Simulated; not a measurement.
Consider the formal loss of a carbene: `CC(=C=O)CCl` → `CC(Cl)=C=O` + `[CH2]` (triplet).

Calculated with an electronic-structure code (gas phase, PBE0-D4/def2-TZVP geometries, no zero-point term in ΔE). CBS: MP2 limit from def2 TZ/QZ plus the TZ coupled-cluster correction, frozen cores. This one scheme is used for every species. DFT in def2-TZVPP. B3LYP here is the variant with VWN-RPA as its local correlation; programs differ in this. Triplets are unrestricted, without spin–orbit coupling. One conformer a species, not always the lowest.

Question: Is it downhill or uphill in electronic energy at CCSD(T)/CBS, and by how much? (Estimate.)

Answer: Computed: Uphill: ΔE = +111.3 kcal/mol.

Question: What do these levels give: ωB97M-V, B2PLYP, B3LYP, CCSD(T)/def2-TZVPP, HF/CBS(def2), CCSD/CBS(def2)? (Estimate.)

Answer: Computed: ωB97M-V 111.6, B2PLYP 108.9, B3LYP 106.9, CCSD(T)/def2-TZVPP 108.6, HF/CBS(def2) 76.7, CCSD/CBS(def2) 108.6 kcal/mol.

Largest T1 diagnostic among the species: 0.014.

In def2-TZVPP, CCSD(T) changes the Hartree–Fock value by +31.9 kcal/mol (the triples alone add +2.7 kcal/mol) and MP2 changes it by +35.3 kcal/mol. The D4 term adds +2.6 kcal/mol with B3LYP and +1.4 kcal/mol with PBE0; it sums over pairs of atoms, weighted by their polarisabilities, and B3LYP, whose exchange is more repulsive, gets the larger term. From PBE to PBE0 (25 % exact exchange), in def2-TZVPP and without D4, ΔE moves by −1.7 kcal/mol.

Wall-clock times of runs on species here (3 to 11 atoms): PBE0-D4/def2-TZVPP single point (3 runs), 0.5 to 3.3 s each; wB97M-V/def2-TZVPP single point (3 runs), 1.6 to 13 s each; PBE0-D4/def2-TZVP relaxation (3 runs), 2.4 to 31 s each; CCSD(T)/def2-TZVPP single point (3 runs), 1 s to 4.4 min each. They ran on 2 to 4 threads of various AMD EPYC and Arm Neoverse processors. The hosts were shared, so the times are rough. The program was a development build.
